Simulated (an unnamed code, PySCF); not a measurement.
System: Ge, charge 0, multiplicity 3.

Total electronic energies in hartree. Correlated levels leave the core frozen unless marked. Open shells are spin-unrestricted. No spin-orbit coupling. Frozen are the shells of the preceding noble gas and the d and f shells that filled before the atom's block. No relativistic terms. CBS(X,Y): correlation extrapolated as X^-3; Hartree-Fock from the larger set (for Q and 5 zeta extrapolated as (X+1)exp(-9√X)).

| level | program | energy (Eh) |
|---|---|---|
| HF/def2-SVPD | unnamed code | -2075.05852 |
| HF/CBS(cc-pVQZ,cc-pV5Z) | unnamed code | -2075.3639 |
| RI-HF/def2-TZVPP | unnamed code | -2075.32097 |
| BP86/def2-TZVPD | PySCF | -2077.18180 |
| SCS-MP2/def2-SVPD | unnamed code | -2075.10290 |
| SCS-MP2/cc-pVQZ | unnamed code | -2075.41999 |
| SCS-MP2/def2-QZVPPD | unnamed code | -2075.41945 |
| CCSD/6-31G | unnamed code | -2075.01383 |
| CCSD/def2-TZVPPD | unnamed code | -2075.38612 |
| CCSD/cc-pVQZ | unnamed code | -2075.43072 |
| CCSD/def2-QZVPP | unnamed code | -2075.43007 |
| CCSD(T)/STO-3G | unnamed code | -2051.64940 |
| CCSD(T)/def2-SVP | unnamed code | -2075.11580 |
| CCSDT/cc-pVDZ | unnamed code | -2075.34892 |
| CCSD(T)/CBS(cc-pVQZ,cc-pV5Z) | unnamed code | -2075.4350 |

Totals of different functionals don't rank their quality; only differences between species are comparable.

The unnamed code is a program for electronic structure.
